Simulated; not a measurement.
Geometry (Å), basis def2-TZVP:
```xyz
3

C      0.00940     0.00315     0.10262
H     -0.01915     0.98626    -0.33930
H     -0.03726    -1.00518    -0.27643
```

Output of a run of the program:

```
Functional definition: HF
these checks for a lower state are left out or cut short: cluster_reference
integrals: 0.00 GiB planned
327 factors; integrals over basis functions are off by at most 1.9e-4 eV
mean field: 0.06 GiB planned
mean field evaluation 1: about -1058.8617 eV, gradient 9.2e0 eV
mean field evaluation 2: about -1058.8622 eV, gradient 9.2e0 eV
mean field evaluation 4: about -1059.5396 eV, gradient 1.1e0 eV
mean field evaluation 8: about -1059.5587 eV, gradient 3.3e-2 eV
mean field -1059.55870148 eV, -38.9380640849 hartree, gradient 2.0e-6 eV, S^2 2.016756; 0 other end points of the search recorded, 0 dependent functions left out
1 core orbitals not correlated
reference -1059.55870148 eV, -38.9380640849 hartree; 4, 2 occupied and 38, 40 virtual orbitals, 327 factors
densities: 0.05 GiB planned
second order -3.05656275 eV of doubles, -0.00000000 eV of singles
the calculation of the forces begins
relax step   1: F+E_penalty+E_count = -1062.61526424 eV  Δ(F+E_penalty+E_count) = +0.000e0 eV  max|allowed force component| = 1.447e-1 eV/Å  Δτ_max = 0.0000 Å  (29 SCF iters, accepted)
these checks for a lower state are left out or cut short: starts, cluster_reference, orbital_swaps, neighbouring_geometries, increment
integrals: 0.00 GiB planned
327 factors; integrals over basis functions are off by at most 1.9e-4 eV
mean field: 0.06 GiB planned
mean field evaluation 16: about -1059.5615 eV, gradient 2.3e-1 eV
mean field -1059.56235047 eV, -38.9381981827 hartree, gradient 1.8e-6 eV, S^2 2.016332; 0 other end points of the search recorded, 0 dependent functions left out
1 core orbitals not correlated
reference -1059.56235047 eV, -38.9381981827 hartree; 4, 2 occupied and 38, 40 virtual orbitals, 327 factors
densities: 0.05 GiB planned
second order -3.05439384 eV of doubles, -0.00000000 eV of singles
the calculation of the forces begins
relax step   2: F+E_penalty+E_count = -1062.61674431 eV  Δ(F+E_penalty+E_count) = -1.480e-3 eV  max|allowed force component| = 5.880e-2 eV/Å  Δτ_max = 0.0064 Å  (28 SCF iters, accepted)
these checks for a lower state are left out or cut short: starts, cluster_reference, orbital_swaps, neighbouring_geometries, increment
integrals: 0.00 GiB planned
327 factors; integrals over basis functions are off by at most 1.9e-4 eV
mean field: 0.06 GiB planned
mean field evaluation 32: about -1059.5640 eV, gradient 1.8e-6 eV
mean field -1059.56395434 eV, -38.9382571236 hartree, gradient 1.8e-6 eV, S^2 2.016001; 0 other end points of the search recorded, 0 dependent functions left out
1 core orbitals not correlated
reference -1059.56395434 eV, -38.9382571236 hartree; 4, 2 occupied and 38, 40 virtual orbitals, 327 factors
densities: 0.05 GiB planned
second order -3.05317972 eV of doubles, -0.00000000 eV of singles
the calculation of the forces begins
relax step   3: F+E_penalty+E_count = -1062.61713406 eV  Δ(F+E_penalty+E_count) = -3.897e-4 eV  max|allowed force component| = 5.726e-3 eV/Å  Δτ_max = 0.0056 Å  (28 SCF iters, accepted)
these checks for a lower state are left out or cut short: starts, cluster_reference, orbital_swaps, neighbouring_geometries, increment
integrals: 0.00 GiB planned
327 factors; integrals over basis functions are off by at most 1.9e-4 eV
mean field: 0.06 GiB planned
mean field -1059.56394344 eV, -38.9382567232 hartree, gradient 2.0e-6 eV, S^2 2.015994; 0 other end points of the search recorded, 0 dependent functions left out
1 core orbitals not correlated
reference -1059.56394344 eV, -38.9382567232 hartree; 4, 2 occupied and 38, 40 virtual orbitals, 327 factors
densities: 0.05 GiB planned
second order -3.05319158 eV of doubles, -0.00000000 eV of singles
the calculation of the forces begins
relax step   4: F+E_penalty+E_count = -1062.61713502 eV  Δ(F+E_penalty+E_count) = -9.653e-7 eV  max|allowed force component| = 2.105e-4 eV/Å  Δτ_max = 0.0002 Å  (18 SCF iters, accepted)
these checks for a lower state are left out or cut short: cluster_reference
integrals: 0.00 GiB planned
327 factors; integrals over basis functions are off by at most 1.9e-4 eV
mean field: 0.06 GiB planned
mean field -1059.56394344 eV, -38.9382567232 hartree, gradient 2.0e-6 eV, S^2 2.015994; 1 other end points of the search recorded, 0 dependent functions left out
1 core orbitals not correlated
reference -1059.56394344 eV, -38.9382567232 hartree; 4, 2 occupied and 38, 40 virtual orbitals, 327 factors
densities: 0.05 GiB planned
second order -3.05319158 eV of doubles, -0.00000000 eV of singles
the calculation of the forces begins
Total energy: -1062.61713502 eV, -39.0504594443 hartree
Atom 0 at     0.010398     0.003489     0.113500 Å, force     0.000015     0.000005     0.000169 eV/Å
Atom 1 at    -0.019739     0.976258    -0.344425 Å, force    -0.000006     0.000205    -0.000091 eV/Å
Atom 2 at    -0.037664    -0.995518    -0.282176 Å, force    -0.000010    -0.000211    -0.000078 eV/Å
Dipole moment:    -0.012253    -0.004111    -0.133751 e Å
Checks for a lower state left out: cluster_reference
```

Question: Write an input that produces this run.

Answer: One answer among several that fit: 
Input:
```yaml
crystal:
  periodic: [false, false, false]
  atoms:
    - {symbol: C, position_ang: [0.00940108, 0.00315426, 0.10262029]}
    - {symbol: H, position_ang: [-0.01915108, 0.98625848, -0.33929582]}
    - {symbol: H, position_ang: [-0.03725541, -1.00518403, -0.27642595]}
basis:
  gaussian:
    orbitals: def2-TZVP
magnetization: {spin_polarized: true, initial_magnetization: 2}
correlation: {method: mp2, electrons: outside_noble_gas}
relax: {f_tol: 0.003, max_steps: 100}
```
